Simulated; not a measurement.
Species: C₂H₄O₂, charge 0, singlet. C2H4O2 (SMILES CC(=O)O).
B3LYP-D3(BJ)/def2-TZVP minimum from the program:
```
C
O 1 1.2025
O 1 1.3558 2 122.39
H 3 0.9701 1 106.86 2 -0.03
C 1 1.5012 2 126.08 3 -179.94
H 5 1.0858 1 109.58 2 -0.86
H 5 1.0907 6 110.18 1 120.98
H 5 1.0909 6 110.09 7 118.23
```
Charge 0, spin multiplicity 1.

Quantity: atomisation energy (electronic, to ground-state atoms), in kcal/mol. Radicals and triplets start from unrestricted determinants; spin-orbit coupling is neglected. CBS(X,Y): correlation extrapolated as X^-3, Hartree-Fock from the larger set. A bracket is a step between two methods taken in the basis named. The functionals are non-relativistic, so their misses hold any scalar relativity. Double hybrids freeze cores in their MP2 part. 'core' is core correlation in cc-pwCVTZ, 'X2C' scalar relativity in cc-pVTZ-DK, both at CCSD(T). For partners of very few electrons the exact lower level stands in for a higher one.

CCSD(T)/CBS(cc-pVTZ,cc-pVQZ) + [CCSDT(Q) - CCSD(T)]/cc-pVDZ + core + X2C gives 804.7 kcal/mol.

Question: How far off this value is PBE/def2-TZVPD, in which direction, and which of these levels come nearer: r2SCAN/def2-TZVPD, wB97M-V/def2-TZVPD, B2PLYP/def2-TZVPD, CCSD(T)/CBS(cc-pVTZ,cc-pVQZ) + core + X2C?

Answer: PBE gives 826.7 kcal/mol, 22.0 kcal/mol above it. Differences of the others: r2SCAN/def2-TZVPD 0.3; wB97M-V/def2-TZVPD -0.8; B2PLYP/def2-TZVPD -11.3; CCSD(T)/CBS(cc-pVTZ,cc-pVQZ) + core + X2C -1.0 kcal/mol. Nearer than PBE: r2SCAN/def2-TZVPD, wB97M-V/def2-TZVPD, B2PLYP/def2-TZVPD, CCSD(T)/CBS(cc-pVTZ,cc-pVQZ) + core + X2C.
